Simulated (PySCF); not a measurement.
Protons, H atoms and electrons added to or taken from c1ccsc1. Gas-phase values, no solvent. One relaxed conformer stands for each flexible species; it need not be the lowest. Strings in code marks are SMILES.

The S1 excitation (TDA) from two functionals at the same geometries (B3LYP-D3(BJ)/def2-TZVP), both in PySCF: PBE-D3(BJ)/def2-TZVP and TPSSh-D3(BJ)/def2-TZVP. Excitations are Tamm–Dancoff values on a coarser integration grid. The basis has no diffuse functions, so Rydberg states are missing or too high.

| species | PBE-D3(BJ)/def2-TZVP (eV) |
|---|---|
| neutral parent (`c1ccsc1`) | 5.78 |
| proton added at C1 (`C1=CS[CH+]C1` (not the most basic site)) | 4.16 |
| proton added at C3 (`C1[CH+]C=CS1`) | 4.92 |
| proton added at S4 (`c1cc[sH+]c1` (not the most basic site)) | 4.59 |

Task: What does TPSSh-D3(BJ)/def2-TZVP give for each?

Result: 
- neutral parent (`c1ccsc1`): 5.97
- proton added at C1 (`C1=CS[CH+]C1` (not the most basic site)): 4.25
- proton added at C3 (`C1[CH+]C=CS1`): 4.94
- proton added at S4 (`c1cc[sH+]c1` (not the most basic site)): 4.80
Over these rows, drawn at random from the members with no instability flagged (it was tested for open shells, ions and some series alone), PBE minus TPSSh-D3(BJ): mean -0.13 eV, from -0.21 eV to -0.02 eV.
